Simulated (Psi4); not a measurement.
Approach curve of the dimer H3N ··· CH4 (SMILES N and C). Monomers: optimised at B3LYP-D3(BJ) (def2-TZVP), held rigid. Orientation: lowest of the rigid-body minima from ten starts at GFN2-xTB. Only R, the distance of the centres of mass, is varied, so the lowest point isn't the relaxed dimer.

Levels: PBE/def2-TZVP, counterpoise-corrected (Psi4); PBE-D3(BJ)/def2-TZVP, counterpoise-corrected (Psi4); M06-2X/def2-TZVP, counterpoise-corrected (Psi4); SAPT0/jun-cc-pVDZ, frozen core (Psi4).

Interaction energies in kJ/mol; the last columns give the difference from SAPT0:

```tsv
R / Å	PBE/def2-TZVP	PBE-D3(BJ)/def2-TZVP	M06-2X/def2-TZVP	SAPT0/jun-cc-pVDZ	PBE/def2-TZVP − SAPT0/jun-cc-pVDZ	PBE-D3(BJ)/def2-TZVP − SAPT0/jun-cc-pVDZ	M06-2X/def2-TZVP − SAPT0/jun-cc-pVDZ
2.91	34.95	31.59	39.27	39.47	-4.52	-7.88	-0.20
3.10	14.77	11.84	17.35	18.77	-4.00	-6.94	-1.43
3.27	5.11	2.53	6.67	8.46	-3.35	-5.93	-1.79
3.50	-1.07	-3.20	-0.18	1.51	-2.58	-4.70	-1.69
3.69	-2.98	-4.77	-2.33	-0.91	-2.07	-3.85	-1.41
3.93	-3.48	-4.89	-2.94	-1.93	-1.55	-2.96	-1.01
4.17	-3.12	-4.22	-2.66	-1.99	-1.13	-2.22	-0.66
4.49	-2.34	-3.11	-2.05	-1.63	-0.72	-1.48	-0.43
4.98	-1.35	-1.79	-1.36	-1.02	-0.34	-0.77	-0.34
5.69	-0.57	-0.76	-0.65	-0.49	-0.08	-0.27	-0.17
6.69	-0.16	-0.23	-0.18	-0.19	0.03	-0.05	0.01
8.02	-0.05	-0.07	-0.05	-0.06	0.01	-0.01	0.01
```

PBE/def2-TZVP is furthest from SAPT0/jun-cc-pVDZ at 2.91 (-4.52 kJ/mol, below); its mean absolute difference over the points is 1.70 kJ/mol.

PBE-D3(BJ)/def2-TZVP is furthest from SAPT0/jun-cc-pVDZ at 2.91 (-7.88 kJ/mol, below); its mean absolute difference over the points is 3.09 kJ/mol.

M06-2X/def2-TZVP is furthest from SAPT0/jun-cc-pVDZ at 3.27 (-1.79 kJ/mol, below); its mean absolute difference over the points is 0.76 kJ/mol.
